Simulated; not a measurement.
C3H7O, doublet, geometry from GFN2-xTB of the parent state (a state made from the parent by changing its charge; the spin is typed, not shown lowest); HF/STO-3G.

The input:
Input:
```yaml
crystal:
  periodic: [false, false, false]
  atoms:
    - {symbol: O, position_ang: [0.01823501, 1.37628744, -0.15362689]}
    - {symbol: C, position_ang: [-0.09424939, 0.01751935, 0.32858163]}
    - {symbol: H, position_ang: [0.90144779, 1.68636386, 0.08302539]}
    - {symbol: H, position_ang: [0.02709496, 0.11753802, 1.47927146]}
    - {symbol: C, position_ang: [-1.34913492, -0.60397912, -0.20855998]}
    - {symbol: C, position_ang: [1.14128104, -0.77163573, -0.13274807]}
    - {symbol: H, position_ang: [1.12211756, -0.86007510, -1.21725121]}
    - {symbol: H, position_ang: [-2.21575065, -0.09949866, 0.29577540]}
    - {symbol: H, position_ang: [2.07674729, -0.27977663, 0.16927314]}
    - {symbol: H, position_ang: [-1.37045637, -1.65452658, 0.19827109]}
    - {symbol: H, position_ang: [1.12553881, -1.77175148, 0.29700833]}
basis:
  gaussian:
    orbitals: STO-3G
hamiltonian:
  xc: hf
magnetization: {spin_polarized: true, initial_magnetization: 1}
```

**Question.** What does the program print? Leave out banner, timings and long lists.

**Answer.** 
```
Functional definition: HF
382 factors; integrals over basis functions are off by at most 2.9e-5 eV
mean field evaluation 1: about -5168.4997 eV, gradient 1.7e1 eV
mean field evaluation 2: about -5168.7481 eV, gradient 1.7e1 eV
mean field evaluation 4: about -5171.2292 eV, gradient 1.7e0 eV
mean field evaluation 8: about -5171.2791 eV, gradient 1.2e-4 eV
mean field -5171.27676400 eV, -190.0409158596 hartree, gradient 7.9e-5 eV, S^2 0.759691; 0 other end points of the search recorded, 0 dependent functions left out
reference -5171.27676400 eV, -190.0409158596 hartree; 17, 16 occupied and 10, 11 virtual orbitals, 382 factors
Total energy: -5171.27676400 eV, -190.0409158596 hartree
```
